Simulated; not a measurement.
# CH4S2: interaction energy of a dimer with the counterpoise correction from a Python script

A script is to give the interaction energy of a dimer with the counterpoise correction; the system is CH4S2. SMILES: CSS.

Computed with the Python package of the program. Level of theory: r2SCAN/cc-pVDZ.

## (1) The system

Bond lengths: C1–S2 1.762 Å, S2–S3 2.037 Å, C1–H4 1.040 Å, C1–H5 1.117 Å, C1–H6 1.160 Å, S3–H7 1.325 Å. Angles: C1–S2–S3 99.5°, S2–C1–H4 112.9°, S2–C1–H5 113.5°, S2–C1–H6 108.9°, H4–C1–H5 108.2°, H4–C1–H6 109.6°, H5–C1–H6 103.3°, S2–S3–H7 101.4°.

The script holds or builds the structure itself.

## (2) The script

Contents of dimer.py:

```python
import dft as az

FIRST = [
    ('C', (-0.7268, 0.5113, -0.2179)),
    ('S', (0.4188, 0.3605, 1.1121)),
    ('S', (1.867, -0.7332, 0.1878)),
    ('H', (-1.0659, -0.4083, -0.5668)),
    ('H', (-0.3265, 1.0876, -1.0875)),
    ('H', (-1.6284, 1.1513, 0.1332)),
    ('H', (1.4615, -1.9693, 0.4389)),
]
SECOND = [
    ('C', (0.6069, -4.446, 0.7656)),
    ('S', (0.7569, -4.8456, 2.475)),
    ('S', (1.0175, -2.9751, 3.2373)),
    ('H', (1.4463, -3.9613, 0.3876)),
    ('H', (-0.2903, -3.8227, 0.5309)),
    ('H', (0.4174, -5.4213, 0.1667)),
    ('H', (2.3356, -2.8519, 3.183)),
]

def energy(atoms, ghosts=()):
    molecule = az.Crystal.molecule()
    for symbol, xyz in atoms:
        molecule = molecule.atom(symbol, xyz)
    calc = (
        molecule.calculation()
        .basis(gaussian='cc-pVDZ')
        .functional('r2scan')
    )
    deck = calc.input()
    if ghosts:
        deck = deck.set(az.key.basis.gaussian.ghost_atoms, [{'symbol': s, 'position_ang': list(xyz)} for s, xyz in ghosts])
    return az.Session.from_dict(deck).plan().execute().report['free_energy_ev']

both = energy(FIRST + SECOND)
alone = energy(FIRST) + energy(SECOND)
ghosted = energy(FIRST, SECOND) + energy(SECOND, FIRST)
print(f'dimer {both:.6f} eV')
print(f'interaction, uncorrected   {(both - alone):8.3f} eV')
print(f'interaction, counterpoise  {(both - ghosted):8.3f} eV')
print(f'basis-set superposition    {(alone - ghosted):8.3f} eV')
```

## (3) Launch

The run is started by

```bash
python dimer.py
```

Log:

```text
dimer -45541.464379 eV
interaction, uncorrected     -0.014 eV
interaction, counterpoise     0.023 eV
basis-set superposition       0.036 eV
```

Run time: 40 s. Hardware: 1 thread of Arm Neoverse V2, shared host; peak memory 0.31 GiB.

Lines on the test bed's own set-up are left out of the output.

## (4) What each run gave

From the records of these 5 runs:

| run | system | ghost atoms | energy (eV) | SCF cycles | CPU time (s) |
| --- | --- | --- | --- | --- | --- |
| 1 | C2H8S4 | not set | -45541.4644 | 18 | 14 |
| 2 | CH4S2 | not set | -22770.7253 | 17 | 3.2 |
| 3 | CH4S2 | not set | -22770.7253 | 17 | 3.2 |
| 4 | CH4S2 | a list of 7 | -22770.7460 | 17 | 9.2 |
| 5 | CH4S2 | a list of 7 | -22770.7409 | 17 | 9.2 |

Totals carry meaning only in balanced differences at one level of theory.

## (5) Outcome

```
                        quantity      value
 interaction energy, uncorrected  -0.014 eV
interaction energy, counterpoise   0.023 eV
                   runs compared          5
```

The counterpoise correction turns the binding into repulsion: what looked like attraction was the basis set's error. Uncorrected it is -0.014 eV, with the counterpoise correction 0.023 eV; the difference, 0.04 eV, is the superposition error. The sign changes with the correction, so this basis doesn't settle it. The dimer is a generated trial pose of unrelaxed monomers, not a minimum, so the figure is no binding energy, and the basis set is small. This level lacks the dispersion part of the attraction (electrostatics and induction are there), which can decide the sign where the interaction is weak.
